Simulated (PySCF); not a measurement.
These compounds are isomers of formula C6H8.

A. 2-methyl-1-penten-3-yne (C=C(C)C#CC)
B. `C(/C#C)=C/CC`
C. `C1(C#CC)CC1`

Spectrum 1. $^{1}$H NMR (300 MHz, computed): δ 5.55 (m, 1H), 5.49 (m, 1H), 2.16 (s, 3H), 1.95 (s, 3H). $^{13}$C{$^{1}$H} NMR (computed): δ 135.4 (C), 128.1 (CH2), 95.7 (C), 87.3 (C), 27.3 (CH3), 5.6 (CH3).

Spectrum 2. $^{1}$H NMR (300 MHz, computed): δ 1.93 (s, 3H), 1.25 (m, 1H), 0.63 (m, 2H), 0.52 (m, 2H). $^{13}$C{$^{1}$H} NMR (computed): δ 89.6 (C), 77.1 (C), 10.6 (CH2), 4.8 (CH3), 2.4 (CH).

Spectrum 3. $^{1}$H NMR (300 MHz, computed): δ 6.30 (m, 1H), 5.68 (m, 1H), 2.89 (d, 1H), 2.58 (m, 2H), 1.08 (t, 3H). $^{13}$C{$^{1}$H} NMR (computed): δ 158.5 (CH), 113.8 (CH), 92.5 (CH), 84.7 (C), 29.6 (CH2), 15.9 (CH3).

Method: σ from GIAO-PBE0/pcSseg-1, GFN2-xTB geometry, in PySCF (averaged over atoms made equivalent by symmetry, fast rotation or ring inversion, no solvent model, non-relativistic Hamiltonian, single conformer).

Referencing at the same level of theory: $^{1}$H, $^{13}$C vs TMS. Where no couplings were computed, multiplicities follow the n + 1 count of equivalent neighbours, and m marks all less simple cases (inequivalent or close neighbours, rings, F or P nearby). Shifts are as computed. Against solution values, carbons near 30 ppm lie about +3 ppm off and those near 130 ppm about +5 ppm. Of 1211 compounds with measured shifts, 218 miss one by over three times the rms of a fit or turn the order of signals round; such compounds aren't used in these exercises.

Question: Which spectrum belongs to which compound?

Answer: 1–A, 2–C, 3–B.

- Spectrum 1 (A): 6 $^{13}$C signals; δC 135.4 is a fully substituted alkene carbon; δC 128.1 is a terminal =CH2 carbon.
- Spectrum 2 (C): 5 $^{13}$C signals; δC 89.6 is an alkyne carbon; δC 77.1 is an alkyne carbon.
- Spectrum 3 (B): 6 $^{13}$C signals; δC 158.5 is an alkene CH; δC 113.8 is an alkene CH.

Run times: 3 timed runs behind this (PBE0/pcSseg-1 NMR shielding; inputs of 14 atoms) needed 19 to 22 s of wall time each, on one thread of Arm Neoverse N1 or Intel Xeon at 2.6 GHz. The hosts were shared with other jobs.
